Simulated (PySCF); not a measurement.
## What different calculations give for O3 (SMILES O=[O+][O-])

**Molecular properties.** Dipole moment: 0.70 D (CAM-B3LYP/def2-TZVPD, PySCF) [1]. Dipole moment: 0.80 D (HF/def2-TZVPD, PySCF) [1]. Dipole moment: 0.65 D (PBE/def2-TZVPD, PySCF) [1]. Dipole moment: 0.66 D (r2SCAN/def2-TZVPD, PySCF) [1]. Highest occupied level: -11.37 eV (CAM-B3LYP/def2-TZVPD, PySCF) [1]. Highest occupied level: -13.39 eV (HF/def2-TZVPD, PySCF) [1]. Highest occupied level: -7.81 eV (PBE/def2-TZVPD, PySCF) [1]. Highest occupied level: -8.17 eV (r2SCAN/def2-TZVPD, PySCF) [1]. Mean static polarisability: 18.7 bohr³ (CAM-B3LYP/def2-TZVPD, PySCF) [1]. Mean static polarisability: 19.8 bohr³ (HF/def2-TZVPD, PySCF) [1]. Mean static polarisability: 18.8 bohr³ (PBE/def2-TZVPD, PySCF) [1]. Mean static polarisability: 18.2 bohr³ (r2SCAN/def2-TZVPD, PySCF) [1]. Orbital gap: 7.61 eV (CAM-B3LYP/def2-TZVPD, PySCF) [1]. Orbital gap: 12.55 eV (HF/def2-TZVPD, PySCF) [1]. Orbital gap: 1.94 eV (PBE/def2-TZVPD, PySCF) [1]. Orbital gap: 2.29 eV (r2SCAN/def2-TZVPD, PySCF) [1].

[1] gas phase, geometry PBE0-D3(BJ)/def2-TZVP.

Levels differ between rows, so values are not all on one footing.
